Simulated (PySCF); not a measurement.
Gas-phase reaction: 2 AlH3 + O2 + 4 AlO ⇌ 6 AlOH

Energies from PySCF (xtb for GFN2), thermal terms from the rigid-rotor harmonic-oscillator model, ideal gas at 1 bar. S°(298 K) at PBE0/def2-TZVP differs from the NASA 1993 table for AlOH (+24 J/mol/K); whether the harmonic model or the table's entry is off was not settled. † marks an energy on the PBE0/def2-TZVP geometry and frequencies; other levels use their own. Open shells (unrestricted): O2 (multiplicity 3), AlO (multiplicity 2); the rest are closed-shell singlets. GFN2 has no spin-polarisation term. B3LYP is the form with VWN-RPA correlation. AlH3: computed as isolated molecules; such fragments, hydroxides, amides, oligomers or adducts are transient or little studied in the gas. The harmonic model lacks anharmonicity and excited electronic states, which grow with temperature; levels with a mode under 35 cm⁻¹ are left out. Soft modes under 120 cm⁻¹ make the harmonic entropy rough for AlOH.

| level | ΔE electronic, kJ | ΔH°(298 K), kJ | ΔS°(298 K), J/K | ΔG°(1600 K), kJ |
|---|---|---|---|---|
| B3LYP/def2-TZVP† | -1585 | -1522 | -48 | -1484 |
| BLYP/def2-TZVP† | -1477 | -1414 | -48 | -1376 |
| GFN2-xTB | -1360 | -1288 | -179 | -1014 |
| M06-2X/def2-TZVP† | -1769 | -1706 | -48 | -1668 |
| PBE/def2-SVP | -1502 | -1437 | -133 | -1255 |
| PBE/def2-TZVP† | -1503 | -1440 | -48 | -1402 |
| PBE0/def2-SVP† | -1629 | -1565 | -48 | -1528 |
| PBE0/def2-TZVP | -1611 | -1548 | -48 | -1510 |
| ωB97X-V/def2-TZVP† | -1630 | -1567 | -48 | -1529 |
ΔH° is lowest at M06-2X/def2-TZVP† and highest at GFN2-xTB. No reference value is set beside these.
